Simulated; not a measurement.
A first try at a rigid scan of one bond length of C3H5F, SMILES C=C(C)F, using the program's Python interface.

Script `scan_c3h5f.py`:
```python
import dft as az
import numpy as np


def main() -> None:
    geometry_ang = [
        ("C", (-0.5751, 1.0698, -0.5275)),
        ("C", (-0.0543, -0.0958, -0.5135)),
        ("C", (0.4313, -0.7535, 0.7069)),
        ("F", (0.1425, -0.7452, -1.6886)),
        ("H", (-0.9713, 1.522, -1.4963)),
        ("H", (-0.7541, 1.722, 0.3582)),
        ("H", (-0.027, -1.7039, 0.8804)),
        ("H", (1.5725, -0.9416, 0.6084)),
        ("H", (0.324, -0.12, 1.6547)),
    ]
    system = az.Crystal.molecule()
    for symbol, xyz in geometry_ang:
        system = system.atom(symbol, xyz)

    symbols = [site.symbol for site in system.cartesian_sites]
    start = np.array([site.position_ang for site in system.cartesian_sites])
    axis = (start[5] - start[0]) / np.linalg.norm(start[5] - start[0])
    moving = [5]
    lengths, energies = [0.981, 1.025, 1.07, 1.114, 1.159, 1.204, 1.248, 1.315], []
    for length in lengths:
        xyz = start.copy()
        xyz[moving] += (length - np.linalg.norm(start[5] - start[0])) * axis
        point = az.Crystal.molecule()
        for symbol, place in zip(symbols, xyz):
            point = point.atom(symbol, place.tolist())
        setup = (
            point.calculation()
            .basis(gaussian="def2-SVP")
            .functional("cam_b3lyp")
            .kpoints(2, 2, 2)
        )
        summary = setup.run().report
        energies.append(summary["free_energy_ev"])
        print(f"r = {length:6.3f} A  E = {energies[-1]:.5f} eV  <S^2> = {abs(summary['mean_field']['state']['spin_squared']):.3f}")

    fit = np.polynomial.Polynomial.fit(lengths, np.array(energies) - min(energies), 4).convert()
    roots = [r.real for r in fit.deriv().roots() if abs(r.imag) < 1e-9 and fit.deriv(2)(r.real) > 0]
    r_e = min(roots, key=lambda r: abs(r - lengths[int(np.argmin(energies))]))
    print(f"minimum of the fit at {r_e:.4f} A, force constant {fit.deriv(2)(r_e):.2f} eV/A^2")


if __name__ == "__main__":
    main()
```

Running `python scan_c3h5f.py` prints:
```text
Traceback (most recent call last):
  File "scan_c3h5f.py", line 49, in <module>
    main()
    ~~~~^^
  File "scan_c3h5f.py", line 38, in main
    summary = setup.run().report
              ~~~~~~~~~^^
  ...
dft.RefusalError: invalid value for `basis.gaussian`: such a run doesn't read kpoints; remove what it names
```
(Library frames cut from the traceback.)

What is wrong, and how is it mended?

The fault: a molecule in a Gaussian basis takes no k-points. Mended:

```diff
--- before
+++ after
@@ -35,3 +35,2 @@
             .functional("cam_b3lyp")
-            .kpoints(2, 2, 2)
         )
```

After the fix:

```console
$ python scan_c3h5f.py
r =  0.981 A  E = -5901.23131 eV  <S^2> = 0.000
r =  1.025 A  E = -5901.40751 eV  <S^2> = 0.000
r =  1.070 A  E = -5901.48407 eV  <S^2> = 0.000
r =  1.114 A  E = -5901.47973 eV  <S^2> = 0.000
r =  1.159 A  E = -5901.41246 eV  <S^2> = 0.000
r =  1.204 A  E = -5901.29629 eV  <S^2> = 0.000
r =  1.248 A  E = -5901.14667 eV  <S^2> = 0.000
r =  1.315 A  E = -5900.86969 eV  <S^2> = 0.000
minimum of the fit at 1.0888 A, force constant 36.42 eV/A^2
```

Total energies depend on the basis set; only differences at equal settings carry meaning. The rest of the molecule is held rigid at a force-field or estimated start geometry, and the basis set is modest; single-reference methods fail as a bond breaks. The orbitals are restricted, so S² is zero by construction. Wall time of the script: 22 s on 1 thread of Intel(R) Xeon(R) Platinum 8259CL CPU @ 2.50GHz (Skylake/Cascade Lake), on a shared host, peak memory 0.24 GiB.
